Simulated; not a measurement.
A first try at a ladder of methods at one geometry of ClFHSi, SMILES F[SiH]Cl, using the program's Python interface.

Contents of `clfhsi.xyz`:
```text
4

F    -0.99295   -0.34231    1.06250
Si   -0.20489   -0.22321   -0.34744
Cl    1.73263   -0.54664    0.07547
H    -0.53479    1.11216   -0.79053
```

`clfhsi_methods.py`
```python
import dft as az


def main() -> None:
    mol = az.Crystal.molecule_from_extxyz("clfhsi.xyz")

    setup = mol.calculation()
    setup = setup.basis(gaussian="cc-pVDZ")
    setup = setup.spin("collinear", total=1)
    setup = setup.hubbard("F", "p", u_eff=4.0)

    methods = ["mp2", "ccsd", "ccsd_t"]
    batch = az.Session.batch([setup.correlation(m).input() for m in methods])
    reports = sorted(batch.plan().execute().molecular_reports, key=lambda each: each["member"])
    print(f"Hartree-Fock reference {reports[0]['reference_energy_ev'] / 27.211386246:.6f} Ha")
    best = reports[-1]["free_energy_ev"] - reports[-1]["reference_energy_ev"]
    for method, each in zip(methods, reports):
        gained = each["free_energy_ev"] - each["reference_energy_ev"]
        print(f"{method:8s} total {each['free_energy_ev'] / 27.211386246:.6f} Ha  correlation {gained:9.4f} eV  ({100 * gained / best:.1f} % of the last)")


if __name__ == "__main__":
    main()
```

```console
$ python clfhsi_methods.py
Traceback (most recent call last):
  File "clfhsi_methods.py", line 23, in <module>
    main()
    ~~~~^^
  File "clfhsi_methods.py", line 13, in main
    batch = az.Session.batch([setup.correlation(m).input() for m in methods])
dft.GaussianBasisError: member 0 of the batch: invalid value for `basis.gaussian`: such a run doesn't read hamiltonian.hubbard; remove what it names
```

Find the fault and give the corrected script.

The fault: a Hubbard U isn't read in a Gaussian basis. The correction:

```diff
--- before
+++ after
@@ -9,3 +9,2 @@
     setup = setup.spin("collinear", total=1)
-    setup = setup.hubbard("F", "p", u_eff=4.0)
```

After the fix:

```console
$ python clfhsi_methods.py
Hartree-Fock reference -848.517919 Ha
mp2      total -848.915458 Ha  correlation  -10.8176 eV  (92.6 % of the last)
ccsd     total -848.939241 Ha  correlation  -11.4648 eV  (98.1 % of the last)
ccsd_t   total -848.947258 Ha  correlation  -11.6829 eV  (100.0 % of the last)
```

What to keep in mind:
- Total energies depend on the basis set; only differences at equal settings carry meaning.
- The geometry is a force-field or estimated start, not a minimum of this method, and the basis set is short of its limit. A lower total doesn't mark the better method: functionals have no common bound, and MP2 and coupled cluster aren't variational.
- The species is open-shell (spin multiplicity 2).
- Inner cores stay frozen, so this is valence correlation.
- For Al to Cl the sets with a tight d function, cc-pV(X+d)Z, are usual.
